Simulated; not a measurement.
System: zinc-blende AlP. Method: r²SCAN+rVV10 (PAW).

Run with plane-wave cutoff 560 eV, 10×10×10 k mesh, Fermi–Dirac smearing 0.01 eV, scalar-relativistic PAW data made under PBE.

The cell is scaled about its equilibrium volume:

```
V (Å³/atom)  P (GPa)  direct gap at Γ (eV)  smallest gap on the k mesh (eV)
-----------  -------  --------------------  -------------------------------
19.220          6.45                 4.496                            1.752
19.629          4.08                 4.299                            1.794
20.038          1.94                 4.108                            1.833
20.447          0.00                 3.922                            1.870
20.856         -1.75                 3.742                            1.904
21.265         -3.33                 3.566                            1.936
21.674         -4.75                 3.395                            1.966
```

The fundamental gap (1.87 eV at the equilibrium volume, with added k points) lies elsewhere than Γ–Γ.

The program is a code for electronic structure.
